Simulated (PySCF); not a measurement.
Work out the structure from these simulated measurements.

Formula: C4H2N2.

| Property | Result |
| --- | --- |
| Dipole | 5.31 D [PBE0/pcSseg-1] |
| NMR, other nuclei | isotropic shieldings of nuclei other than C and H, by class: -85 (2 N) ppm [GIAO PBE0/pcSseg-1] |
| 13C NMR | chemical shifts (computed TMS as zero) by class: 125.8 (2 C), 118.8 (2 C) ppm [GIAO PBE0/pcSseg-1] |
| Rotational structure | rotational constants A, B, C: 7.572, 2.586, 1.927 GHz [PBE0-D3(BJ)/def2-SVP] |
| 1H NMR | chemical shifts (computed TMS as zero) by class: 5.86 (2 H) ppm [GIAO PBE0/pcSseg-1] |
| Couplings | largest of the computed one-bond spin–spin couplings (means over like bonds): 13C–1H +186.4 (×2), 13C–13C +95.8 (×2), 13C–13C +89.4, 15N–13C -19.8 (×2) Hz [B3LYP/pcJ-1] |

Electronic properties: PySCF, gas phase, density fitting. Levels stand in brackets. Isolated species at its PBE0-D3(BJ)/def2-SVP geometry, gas phase. NMR classes are plain means over equivalent atoms (diastereotopic ones count apart unless rotation or inversion swaps them), as if these changed places fast.

Q: What is the compound? Reason from the data.

A: Numbering: `[N:1]#[C:2]/[CH:3]=[CH:4]\[C:5]#[N:6]`. Its formula, C4H2N2, gives 5 degrees of unsaturation: 0 rings and 5 π bonds in the structure found. 4 carbons fall into 2 classes; from least to most shielded: alkene CH carbon [C3/C4] (125.8 ppm, 2 C), nitrile carbon [C2/C5] (118.8 ppm, 2 C). All hydrogens form one class (5.86 ppm): vinylic hydrogen. The other shieldings belong to: -85 ppm, nitrile nitrogen [N1/N6]. The couplings run between: +186.4 Hz, alkene CH carbon [C3] and its hydrogen (with 1 like pair); +95.8 Hz, nitrile carbon [C2] and alkene CH carbon [C3] (with 1 like pair); +89.4 Hz, alkene CH carbon [C3] and alkene CH carbon [C4]; -19.8 Hz, nitrile nitrogen [N1] and nitrile carbon [C2] (with 1 like pair). The optimised geometry has point group C2v and is an asymmetric top. Structure: maleonitrile, `N#C/C=C\C#N`. The assignments are read from this structure; whether some other isomer fits the data as well wasn't checked.

Wall time of the runs with 8 atoms in the input: PBE0-D3(BJ)/def2-SVP geometry optimisation, 6.5 s; PBE0/pcSseg-1 NMR shielding, 7.2 s; B3LYP/pcJ-1 indirect spin-spin coupling, 14 s. They ran on one thread of Intel Xeon at 2.3 GHz. This isn't a like-for-like benchmark. The hosts were shared, so the times are rough.
